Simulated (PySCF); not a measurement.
Lewis adducts of Al(F)3. Gas-phase values, no solvent. One relaxed conformer stands for each flexible species; it need not be the lowest. Strings in code marks are SMILES. Quantity: electronic binding energy of the ligand (relaxed singlet parts, no counterpoise or zero-point term). Level 1: PBE-D3(BJ)/def2-TZVP // B3LYP-D3(BJ)/def2-SVP (PySCF). Level 2: B3LYP-D3(BJ)/def2-TZVP // B3LYP-D3(BJ)/def2-SVP (PySCF). B3LYP has the VWN-RPA correlation part, as in Gaussian.

```json
[
 {"case": "H2O: [Al(F)3(H2O)]", "level 1 (kcal/mol)": "30.8", "level 2 (kcal/mol)": "31.8"},
 {"case": "CH3CN: [Al(F)3(CH3CN)]", "level 1 (kcal/mol)": "31.2", "level 2 (kcal/mol)": "32.4"},
 {"case": "CH3OH: [Al(F)3(CH3OH)]", "level 1 (kcal/mol)": "33.0", "level 2 (kcal/mol)": "withheld"},
 {"case": "NH3: [Al(F)3(NH3)]", "level 1 (kcal/mol)": "41.1", "level 2 (kcal/mol)": "42.1"},
 {"case": "pyridine: [Al(F)3(pyridine)]", "level 1 (kcal/mol)": "43.0", "level 2 (kcal/mol)": "45.0"},
 {"case": "N(CH3)3: [Al(F)3(N(CH3)3)]", "level 1 (kcal/mol)": "45.0", "level 2 (kcal/mol)": "47.5"}
]
```

### Question
Fit level 2 = a + b·x to the 5 complete rows by least squares, with x = level 1 in kcal/mol. Give a, b and the rms residual, and predict the withheld value.

### Answer
Means of the 5 rows: x̄ = 38.22, ȳ = 39.76 kcal/mol. Σ(x − x̄)² = 181.45 and Σ(x − x̄)(y − ȳ) = 194.99, so b = 1.075 and a = ȳ − b·x̄ = -1.33 kcal/mol. The rms residual is 0.41 kcal/mol. At x = 33 the line gives 34.1 kcal/mol. The run for CH3OH: [Al(F)3(CH3OH)] gave 35.2 kcal/mol, so the line is off by 1.1 kcal/mol, more than twice the rms residual.

Codes: PySCF.
